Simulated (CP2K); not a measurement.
**SOF2 (thionyl fluoride) at BLYP-D3(BJ)/DZVP-MOLOPT-SR-GTH (core potential)**

What is the vertical ionisation energy of SOF2 (thionyl fluoride) at BLYP-D3(BJ)/DZVP-MOLOPT-SR-GTH (core potential)? 

The calculation is run with CP2K 2026.2.

1 further run of the same task is left out (set aside as unsound or not needed).

**1. The molecule**

The species is SOF2 (4 atoms), meant as a singlet with charge 0. SMILES: `O=S(F)F`. The coordinates come from a PBE0-D4/def2-TZVP relaxation.

Bond lengths: O1–S2 1.419 Å, S2–F3 1.588 Å, S2–F4 1.588 Å. Angles: O1–S2–F3 106.5°, O1–S2–F4 106.4°, F3–S2–F4 93.0°.

**2. A single-point energy at BLYP-D3(BJ)/DZVP-MOLOPT-SR-GTH (core potential)**

File run.inp:

```
&GLOBAL
  PROJECT_NAME run
  RUN_TYPE ENERGY
  PRINT_LEVEL MEDIUM
&END GLOBAL

&FORCE_EVAL
  METHOD QUICKSTEP
  &DFT
    BASIS_SET_FILE_NAME BASIS_MOLOPT
    POTENTIAL_FILE_NAME GTH_POTENTIALS
    &QS
      METHOD GPW
      EPS_DEFAULT 1.0E-10
    &END QS
    &MGRID
      CUTOFF 400
      REL_CUTOFF 50
      NGRIDS 4
    &END MGRID
    &POISSON
      PERIODIC NONE
      POISSON_SOLVER MULTIPOLE
    &END POISSON
    &SCF
      SCF_GUESS ATOMIC
      EPS_SCF 1.0E-06
      MAX_SCF 150
      ADDED_MOS 10
      &DIAGONALIZATION
        ALGORITHM STANDARD
      &END DIAGONALIZATION
      &MIXING
        METHOD PULAY_MIXING
        ALPHA 0.3
        NBUFFER 4
      &END MIXING
    &END SCF
    &XC
      &XC_FUNCTIONAL BLYP
      &END XC_FUNCTIONAL
      &VDW_POTENTIAL
        POTENTIAL_TYPE PAIR_POTENTIAL
        &PAIR_POTENTIAL
          TYPE DFTD3(BJ)
          PARAMETER_FILE_NAME dftd3.dat
          REFERENCE_FUNCTIONAL BLYP
          R_CUTOFF 15
        &END PAIR_POTENTIAL
      &END VDW_POTENTIAL
    &END XC
    &PRINT
      &MOMENTS
        PERIODIC F
        REFERENCE COM
        MAX_MOMENT 1
      &END MOMENTS
      &MO ON
        ENERGIES T
        OCCUPATION_NUMBERS T
        NDIGITS 6
        &EACH
          QS_SCF 0
        &END EACH
        ADD_LAST NUMERIC
      &END MO
      &HIRSHFELD OFF
      &END HIRSHFELD
    &END PRINT
  &END DFT
  &SUBSYS
    &CELL
      ABC 9.1 8.2 9.3
      PERIODIC NONE
    &END CELL
    &COORD
      SCALED T
      O    0.61301099   0.48619512   0.37737097
      S    0.49392308   0.42609756   0.46039247
      F    0.38698901   0.57614634   0.48685484
      F    0.54827473   0.42385366   0.62262903
    &END COORD
    &KIND O
      BASIS_SET DZVP-MOLOPT-SR-GTH-q6
      POTENTIAL GTH-BLYP-q6
    &END KIND
    &KIND S
      BASIS_SET DZVP-MOLOPT-SR-GTH-q6
      POTENTIAL GTH-BLYP-q6
    &END KIND
    &KIND F
      BASIS_SET DZVP-MOLOPT-SR-GTH-q7
      POTENTIAL GTH-BLYP-q7
    &END KIND
  &END SUBSYS
&END FORCE_EVAL
```

Launch:

```
$ OMP_NUM_THREADS=1 cp2k.psmp -i run.inp -o run.out
```

The program printed:

```text
CP2K| version string:                                       CP2K version 2026.2
[...]
 GLOBAL| Method name                                                        CP2K
[...]
 GLOBAL| Run type                                                         ENERGY
[...]
 DFT| Spin restricted Kohn-Sham (RKS) calculation                            RKS
 DFT| Multiplicity                                                             1
[...]
 DFT| Charge                                                                   0
[...]
 FUNCTIONAL| BECKE88:
 FUNCTIONAL| LYP:
[...]
 QS| Method:                                                                 GPW
[...]
 QS| Density cutoff [a.u.]:                                                200.0
[...]
 QS| Relative density cutoff [a.u.]:                                        25.0
[...]
                             - Atoms:                                          4
[...]
                             - Spherical basis functions:                     52
[...]
 Number of electrons:                                                         26
[...]
     1 NoMix/Diag. 0.30E+00    0.6     0.64681306       -74.8870138771 -7.49E+01
[...]
    39 Pulay/Diag. 0.30E+00    0.7     0.00000017       -74.6577389904  3.48E-06
  *** SCF run converged in    39 steps ***
[...]
  Overlap energy of the core charge distribution:               0.00000045116429
  Self energy of the core charge distribution:               -195.17939160507683
  Core Hamiltonian energy:                                     53.95549307475186
  Hartree energy:                                              81.67042491619559
  Exchange-correlation energy:                                -15.09995552759374
  Dispersion energy:                                           -0.00431029982808
  Total energy:                                               -74.65773899038690
[...]
                     Mulliken Population Analysis
 #  Atom  Element  Kind  Atomic population                           Net charge
       1     O        1          6.285290                             -0.285290
       2     S        2          5.292478                              0.707522
       3     F        3          7.210984                             -0.210984
       4     F        3          7.211247                             -0.211247
 # Total charge                             26.000000                 -0.000000
[...]
  Dipole moment [Debye]
    X= -0.1037218E+01 Y= -0.1177867E+01 Z=  0.2730716E-01  Total=      1.5696938
 ENERGY| Total FORCE_EVAL ( QS ) energy [hartree]            -74.657738990386903
[...]
```

It took 28 s on 1 thread of Arm Neoverse V1, shared host; peak memory 0.88 GiB.

**3. The doublet cation**

File molecule.xyz:

```xyz
4

O      0.932400     0.066600    -1.017800
S     -0.151300    -0.426200    -0.245700
F     -1.124400     0.804200     0.000400
F      0.343300    -0.444600     1.263100
```

File calc.inp:

```
&FORCE_EVAL
  METHOD QS
  &DFT
    BASIS_SET_FILE_NAME BASIS_MOLOPT
    POTENTIAL_FILE_NAME GTH_POTENTIALS
    CHARGE 1
    MULTIPLICITY 2
    UNRESTRICTED_KOHN_SHAM T
    &QS
      METHOD GPW
      EPS_DEFAULT 1.0E-10
    &END QS
    &MGRID
      CUTOFF 400
      REL_CUTOFF 50
      NGRIDS 4
    &END MGRID
    &POISSON
      PERIODIC NONE
      POISSON_SOLVER MULTIPOLE
    &END POISSON
    &SCF
      SCF_GUESS ATOMIC
      EPS_SCF 1.0E-06
      MAX_SCF 30
      &OT
        MINIMIZER DIIS
        PRECONDITIONER FULL_ALL
      &END OT
      &OUTER_SCF
        EPS_SCF 1.0E-06
        MAX_SCF 10
      &END OUTER_SCF
    &END SCF
    # exchange and correlation
    &XC
      &XC_FUNCTIONAL BLYP
      &END XC_FUNCTIONAL
      &VDW_POTENTIAL
        POTENTIAL_TYPE PAIR_POTENTIAL
        &PAIR_POTENTIAL
          TYPE DFTD3(BJ)
          PARAMETER_FILE_NAME dftd3.dat
          REFERENCE_FUNCTIONAL BLYP
          R_CUTOFF 15
        &END PAIR_POTENTIAL
      &END VDW_POTENTIAL
    &END XC
    &PRINT
      &MOMENTS
        PERIODIC F
        REFERENCE COM
        MAX_MOMENT 1
      &END MOMENTS
      &MO_CUBES
        NLUMO 3
        NHOMO -1
        WRITE_CUBE F
      &END MO_CUBES
      &HIRSHFELD OFF
      &END HIRSHFELD
    &END PRINT
  &END DFT
  # atoms, cell and kinds
  &SUBSYS
    # vacuum box
    &CELL
      ABC 9.1 8.2 9.3
      PERIODIC NONE
    &END CELL
    &TOPOLOGY
      COORD_FILE_NAME molecule.xyz
      COORD_FILE_FORMAT XYZ
      &CENTER_COORDINATES
      &END CENTER_COORDINATES
    &END TOPOLOGY
    &KIND O
      BASIS_SET DZVP-MOLOPT-SR-GTH-q6
      POTENTIAL GTH-BLYP-q6
    &END KIND
    &KIND S
      BASIS_SET DZVP-MOLOPT-SR-GTH-q6
      POTENTIAL GTH-BLYP-q6
    &END KIND
    &KIND F
      BASIS_SET DZVP-MOLOPT-SR-GTH-q7
      POTENTIAL GTH-BLYP-q7
    &END KIND
  &END SUBSYS
&END FORCE_EVAL

&GLOBAL
  PROJECT calc
  RUN_TYPE ENERGY
  PRINT_LEVEL MEDIUM
&END GLOBAL
```

Launch:

```
$ OMP_NUM_THREADS=1 cp2k.psmp calc.inp > calc.out
```

The program printed:

```text
CP2K| version string:                                       CP2K version 2026.2
[...]
 GLOBAL| Method name                                                        CP2K
[...]
 GLOBAL| Run type                                                         ENERGY
[...]
 DFT| Spin unrestricted (spin-polarized) Kohn-Sham calculation               UKS
 DFT| Multiplicity                                                             2
[...]
 DFT| Charge                                                                   1
[...]
 FUNCTIONAL| BECKE88:
 FUNCTIONAL| LYP:
[...]
 QS| Method:                                                                 GPW
[...]
 QS| Density cutoff [a.u.]:                                                200.0
[...]
 QS| Relative density cutoff [a.u.]:                                        25.0
[...]
                             - Atoms:                                          4
[...]
                             - Spherical basis functions:                     52
[...]
 Number of electrons:                                                         13
[...]
     1 OT DIIS     0.15E+00    1.2     0.10498467       -72.3342624897 -7.23E+01
[...]
     6 OT DIIS     0.15E+00    1.2     0.00000059       -74.2172025235 -7.16E-10
  *** SCF run converged in     6 steps ***
[...]
  Overlap energy of the core charge distribution:               0.00000045116384
  Self energy of the core charge distribution:               -195.17939160507683
  Core Hamiltonian energy:                                     53.23048562383379
  Hartree energy:                                              82.41477844187708
  Exchange-correlation energy:                                -14.67876513550496
  Dispersion energy:                                           -0.00431029982335
  Total energy:                                               -74.21720252353047
[...]
                     Mulliken Population Analysis
 #  Atom  Element  Kind  Atomic population (alpha,beta) Net charge  Spin moment
       1     O        1         3.236494     2.722219     0.041287     0.514275
       2     S        2         2.612391     2.347348     1.040261     0.265043
       3     F        3         3.575638     3.465569    -0.041206     0.110069
       4     F        3         3.575478     3.464864    -0.040342     0.110613
 # Total charge and spin       13.000000    12.000000     1.000000     1.000000
[...]
  Dipole moment [Debye]
    X= -0.5380382E+00 Y= -0.1593128E+01 Z= -0.9640011E+00  Total=      1.9382571
[...]
 HOMO - LUMO gap [eV] :    1.574516
 ENERGY| Total FORCE_EVAL ( QS ) energy [hartree]            -74.217202523530474
[...]
```

Wall time 47 s (1 thread of Arm Neoverse V1, shared host); peak memory 0.82 GiB.

**4. Results**

At BLYP-D3(BJ)/DZVP-MOLOPT-SR-GTH (core potential):

| quantity | value |
| --- | --- |
| singlet SOF2: total energy | -74.65774 Eh |
| singlet SOF2: dipole moment | 1.57 D |
| singlet SOF2: HOMO energy | -7.94 eV |
| singlet SOF2: LUMO energy | -1.93 eV |
| singlet SOF2: HOMO–LUMO gap | 6.00 eV |
| singlet SOF2: dispersion energy | -11.32 kJ/mol |
| doublet cation: total energy | -74.21720 Eh |
| doublet cation: HOMO energy (highest over α and β) | -17.57 eV |
| doublet cation: LUMO energy (lowest over α and β) | -15.99 eV |
| doublet cation: dispersion energy | -11.32 kJ/mol |
| doublet cation: ⟨S²⟩ | 0.756 |
| vertical ionisation energy (to the doublet cation) | 11.988 eV |

**Reading.** The vertical ionisation energy comes to 11.99 eV (276 kcal/mol). The negative HOMO energy of the first species, 7.94 eV, lies 4.05 eV below that difference.
